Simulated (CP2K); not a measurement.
# CH5AlS (SMILES [CH3][AlH][SH]): MNDOD

What is the energy difference between two shapes of CH5AlS at MNDOD? 

Program for the calculation: CP2K 2026.2.

2 further runs of the same task are left out: 2 set aside as unsound or not needed.

## 1. Starting point

The species is CH5AlS (8 atoms), meant as a singlet with charge 0. SMILES: `[CH3][AlH][SH]`. The shape comes from GFN2-xTB, which is rough for such elements, and wasn't checked as a minimum. This is one conformer, not always the lowest.

Bond lengths: C1–Al2 1.979 Å, Al2–S3 2.198 Å, C1–H4 1.095 Å, C1–H5 1.097 Å, C1–H6 1.097 Å, Al2–H7 1.543 Å, S3–H8 1.333 Å. Angles: C1–Al2–S3 124.3°, C1–Al2–H7 124.4°, S3–Al2–H7 111.3°, Al2–C1–H4 112.7°, Al2–C1–H5 111.6°, Al2–C1–H6 112.1°, Al2–S3–H8 90.0°, H4–C1–H5 107.1°, H4–C1–H6 106.9°, H5–C1–H6 105.9°.

## 2. Energy and forces at MNDOD

molecule.xyz reads:

```xyz
8

C     -0.700350     1.130600    -0.455160
Al     0.513960    -0.347290     0.051720
S     -0.080690    -2.078460     1.267670
H     -0.178690     1.953710    -0.953550
H     -1.210040     1.553330     0.419650
H     -1.494710     0.798240    -1.134310
H      1.999400    -0.432660    -0.356440
H      1.151120    -2.577460     1.160410
```

job.inp reads:

```
&GLOBAL
   PROJECT_NAME job
   RUN_TYPE ENERGY_FORCE
   PRINT_LEVEL MEDIUM
&END GLOBAL

&FORCE_EVAL
   METHOD Quickstep
   &DFT
      &QS
         METHOD MNDOD
         EPS_DEFAULT 1.0E-10
         &SE
            &COULOMB
               CUTOFF [angstrom] 50
               RC_RANGE [angstrom] 0
            &END COULOMB
            &EXCHANGE
               CUTOFF [angstrom] 50
               RC_RANGE [angstrom] 0
            &END EXCHANGE
         &END SE
      &END QS
      &POISSON
         PERIODIC NONE
         POISSON_SOLVER ANALYTIC
      &END POISSON
      &SCF
         SCF_GUESS ATOMIC
         EPS_SCF 1.0E-06
         MAX_SCF 50
         &OT
            MINIMIZER DIIS
            PRECONDITIONER FULL_ALL
         &END OT
         &OUTER_SCF
            EPS_SCF 1.0E-06
            MAX_SCF 5
         &END OUTER_SCF
      &END SCF
      &PRINT
         &MOMENTS
            PERIODIC F
            REFERENCE COM
            MAX_MOMENT 1
         &END MOMENTS
         &MO_CUBES
            NLUMO 5
            NHOMO -1
            WRITE_CUBE F
         &END MO_CUBES
         &HIRSHFELD OFF
         &END HIRSHFELD
      &END PRINT
   &END DFT
   &SUBSYS
      &CELL
         ABC 19.5 20.5 18.4
         PERIODIC NONE
      &END CELL
      &TOPOLOGY
         COORD_FILE_NAME molecule.xyz
         COORD_FILE_FORMAT XYZ
         &CENTER_COORDINATES
         &END CENTER_COORDINATES
      &END TOPOLOGY
   &END SUBSYS
   &PRINT
      &FORCES ON
      &END FORCES
   &END PRINT
&END FORCE_EVAL
```

On the command line:

```
$ OMP_NUM_THREADS=1 cp2k.psmp -i job.inp > job.out 2>&1
```

The program printed:

```text
CP2K| version string:                                       CP2K version 2026.2
[...]
 GLOBAL| Method name                                                        CP2K
[...]
 GLOBAL| Run type                                                   ENERGY_FORCE
[...]
                             - Atoms:                                          8
[...]
                             - Spherical basis functions:                     27
[...]
 Number of electrons:                                                         18
[...]
     1 OT DIIS     0.15E+00    0.0     0.32703188       -12.5486754132 -1.25E+01
[...]
     4 OT DIIS     0.15E+00    0.0     0.00000078       -16.1109077214 -1.07E-09
  *** SCF run converged in     4 steps ***
  Core-core repulsion energy [eV]:                            690.57723136528728
  Core Hamiltonian energy [eV]:                              -675.96540906013831
  Two-electron integral energy [eV]:                         -906.02383317851161
  Electronic energy [eV]:                                   -1128.97732564939406
  Total energy [eV]:                                         -438.40009428410684
  Atomic reference energy [eV]:                               436.20410222294743
  Heat of formation [kcal/mol]:                               -50.64078397709758
[...]
 SE_DIPOLE| Moment [Debye]          0.00477154      -0.46749271       0.28876949
 SE_DIPOLE| Derivative [a.u.]       0.00000000       0.00000000       0.00000000
 *** WARNING in qs_scf_post_se.F:140 :: Printing of MO cube files not ***
 *** implemented for Semi-Empirical method.                           ***
 ENERGY| Total FORCE_EVAL ( QS ) energy [hartree]            -16.110907721414176
 FORCES| Atomic forces [hartree/bohr]
 FORCES|   Atom     x               y               z               |f|
 FORCES|      1  1.93226054E-02 -2.54623187E-02  9.58407935E-03   3.33698566E-02
 FORCES|      2 -6.99024387E-04 -7.12979710E-03  4.34061226E-03   8.37636894E-03
 FORCES|      3  5.48026625E-03  3.55103487E-02 -2.28528054E-02   4.25824952E-02
 FORCES|      4  1.14690622E-02  1.11975682E-02 -7.48873269E-03   1.76919766E-02
 FORCES|      5 -5.32871507E-03  4.59781573E-03  1.55392980E-02   1.70588656E-02
 FORCES|      6 -1.01102175E-02 -8.88125610E-03 -1.09904042E-02   1.73747573E-02
 FORCES|      7 -2.76934343E-02  4.19720750E-03  5.97470287E-03   2.86398311E-02
 FORCES|      8  7.55945742E-03 -1.40295682E-02  5.89324977E-03   1.69913087E-02
 FORCES| Sum    -8.32667268E-17 -7.97972799E-17 -6.93889390E-18
 FORCES| Total atomic force                                       1.15538314E-16
[...]
```

Run time: 0.66 s. Hardware: 1 thread of Arm Neoverse V1, shared host.

## 3. The distorted shape

molecule.xyz reads:

```xyz
8

C     -0.623389     1.208624    -0.450588
Al     0.502240    -0.280361     0.135979
S     -0.123853    -2.109989     1.201676
H     -0.145733     1.997819    -0.977623
H     -1.152419     1.614452     0.353137
H     -1.634824     0.773171    -1.200161
H      1.882255    -0.374559    -0.339579
H      1.094881    -2.548807     1.263136
```

run.inp reads:

```
&global
  project_name run
  run_type ENERGY_FORCE
  print_level MEDIUM
&end

&force_eval
  method QUICKSTEP
  &dft
    charge 0
    multiplicity 1
    &qs
      method MNDOD
      eps_default 1.0E-10
      &se
        &coulomb
          cutoff [angstrom] 50
          rc_range [angstrom] 0
        &end
        &exchange
          cutoff [angstrom] 50
          rc_range [angstrom] 0
        &end
      &end
    &end
    &poisson
      periodic NONE
      poisson_solver ANALYTIC
    &end
    &scf
      scf_guess ATOMIC
      eps_scf 1.0E-06
      max_scf 50
      &ot ON
        minimizer DIIS
        preconditioner FULL_ALL
      &end
      &outer_scf
        eps_scf 1.0E-06
        max_scf 5
      &end
    &end
    &print
      &moments
        periodic F
        reference COM
        max_moment 1
      &end
      &mo_cubes
        nlumo 5
        nhomo -1
        write_cube F
      &end
      &hirshfeld OFF
      &end
    &end
  &end
  &subsys
    &cell
      abc [angstrom] 19.5 20.5 18.5
      periodic NONE
    &end
    &topology
      coord_file_name molecule.xyz
      coord_file_format XYZ
      &center_coordinates
      &end
    &end
  &end
  &print
    &forces ON
    &end
  &end
&end
```

On the command line:

```
$ OMP_NUM_THREADS=1 cp2k.psmp -i run.inp -o run.out
```

The program printed:

```text
CP2K| version string:                                       CP2K version 2026.2
[...]
 GLOBAL| Method name                                                        CP2K
[...]
 GLOBAL| Run type                                                   ENERGY_FORCE
[...]
                             - Atoms:                                          8
[...]
                             - Spherical basis functions:                     27
[...]
 Number of electrons:                                                         18
[...]
     1 OT DIIS     0.15E+00    0.0     0.32458748       -12.5837235024 -1.26E+01
[...]
     4 OT DIIS     0.15E+00    0.0     0.00000079       -16.0853900306 -8.40E-10
  *** SCF run converged in     4 steps ***
  Core-core repulsion energy [eV]:                            688.35716238365171
  Core Hamiltonian energy [eV]:                              -675.04723348248581
  Two-electron integral energy [eV]:                         -902.03130301293527
  Electronic energy [eV]:                                   -1126.06288498895356
  Total energy [eV]:                                         -437.70572260530179
  Atomic reference energy [eV]:                               436.20410222294743
  Heat of formation [kcal/mol]:                               -34.62819139622265
[...]
 SE_DIPOLE| Moment [Debye]         -0.23673002      -0.77783454      -0.35802278
 SE_DIPOLE| Derivative [a.u.]       0.00000000       0.00000000       0.00000000
 *** WARNING in qs_scf_post_se.F:140 :: Printing of MO cube files not ***
 *** implemented for Semi-Empirical method.                           ***
 ENERGY| Total FORCE_EVAL ( QS ) energy [hartree]            -16.085390030640355
 FORCES| Atomic forces [hartree/bohr]
 FORCES|   Atom     x               y               z               |f|
 FORCES|      1 -5.40955067E-02 -8.73811601E-02 -5.52916584E-02   1.16700293E-01
 FORCES|      2 -1.52603198E-02 -1.45786097E-02 -5.83645577E-03   2.18969732E-02
 FORCES|      3 -1.71727810E-02  4.83160525E-02 -1.99177013E-02   5.50096370E-02
 FORCES|      4  1.89888431E-02  2.29334094E-02 -2.32396357E-02   3.77703336E-02
 FORCES|      5 -2.82745065E-02  2.41027228E-02  4.70926082E-02   5.99841872E-02
 FORCES|      6  7.32342678E-02  2.50402343E-02  4.57001949E-02   8.98820289E-02
 FORCES|      7 -7.11254767E-03  2.66195203E-03  5.27234789E-03   9.24510547E-03
 FORCES|      8  2.96925508E-02 -2.10946012E-02  6.22030021E-03   3.69502626E-02
 FORCES| Sum    -2.77555756E-17 -1.73472348E-16 -1.38777878E-16
 FORCES| Total atomic force                                       2.23880162E-16
[...]
```

Wall time 0.66 s (1 thread of Arm Neoverse V1, shared host).

## 4. What came out

At MNDOD:

```
                                                  quantity           value
                                 first shape: total energy    -16.11091 Eh
                                first shape: dipole moment          0.55 D
    first shape: heat of formation at this unrelaxed shape  -50.6 kcal/mol
                     first shape: largest force on an atom      2.190 eV/Å
                             distorted shape: total energy    -16.08539 Eh
                            distorted shape: dipole moment          0.89 D
distorted shape: heat of formation at this unrelaxed shape  -34.6 kcal/mol
                 distorted shape: largest force on an atom      6.001 eV/Å
                    energy change with the atoms displaced        0.694 eV
```

With the atoms displaced the energy rises by 0.69 eV (67.0 kJ/mol). The first shape isn't relaxed at this level, so the change isn't measured from a minimum. The largest force (first shape) is 2.19 eV/Å: the shape isn't a stationary point for this species at this level.
